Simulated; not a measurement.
The P1–H2 bond of PH is stretched (multiplicity 3).


Cores are frozen in the correlated methods.

Run with Gaussian orbitals. Values without a source in brackets are computed.

FIC-MRCISD+Q on CASSCF(6,5)/cc-pV(T+d)Z, total energies (hartree):

```
R (Å)       CASSCF       MRCISD  weight c² of the reference
-----  -----------  -----------  --------------------------
1.429  -341.311676  -341.426944                     0.93896
2.500  -341.230967  -341.335267                     0.93679
5.714  -341.215798  -341.315724                     0.93847
```

### Question
Add the Davidson correction (E_MRCISD − E_CASSCF)(1 − c²)/c² and give the energies above the first point at the three levels.

### Answer

Corrections (hartree): -0.007493, -0.007038, -0.006552. Above the first point (kcal/mol):
- R = 2.500 Å: CASSCF 50.6, MRCISD 57.5, with the correction 57.8
- R = 5.714 Å: CASSCF 60.2, MRCISD 69.8, with the correction 70.4
